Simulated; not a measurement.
in.yaml

```yaml
crystal:
  periodic: [false, false, false]
  atoms:
    - {symbol: Ge, position_ang: [0.083459, 0.316439, 1.309510]}
    - {symbol: Ge, position_ang: [-0.081415, 0.324813, -1.308672]}
    - {symbol: P, position_ang: [-0.004794, -1.503873, -0.001965]}
basis:
  gaussian: {orbitals: cc-pVDZ}
magnetization: {spin_polarized: false, initial_magnetization: 1}
correlation: {method: caspt2, electrons: outside_noble_gas}
```

```sh
$ dft run in.yaml --threads 1 --pin off --events-out ev --progress --plain --max-ram 2393MiB
```

**Question.** How does this run end?

**Answer.** Refused. The input was made wrong on purpose (a method name that the input doesn't accept), so the run isn't a sound calculation of what was asked.
```
Error: YAML parse error: error: line 10 column 23: unknown variant `caspt2`, expected one of mp2, rpa, ccsd, ccsd_t, bccd, bccd_t, ccsdt, ccsdt_q, ccsdt_q_b, ccsdtq, fci, sc_nevpt2, fic_nevpt4_sd, fic_mrcisd_q, fic_mrcisd_q_relaxed
  --> <input>:10:23
   |
 8 |   gaussian: {orbitals: cc-pVDZ}
 9 | magnetization: {spin_polarized: false, initial_magnetization: 1}
10 | correlation: {method: caspt2, electrons: outside_noble_gas}
   |                       ^ unknown variant `caspt2`, expected one of mp2, rpa, ccsd, ccsd_t, bccd, bccd_t, ccsdt, ccsdt_q, ccsdt_q_b, ccsdtq, fci, sc_nevpt2, fic_nevpt4_sd, fic_mrcisd_q, fic_mrcisd_q_relaxed
```

The CCSD(T)/cc-pVDZ run behind this (3 atoms in its input) lasted 0.03 s of wall time on one thread of Arm Neoverse V1. The host was shared, and the program was a development build.
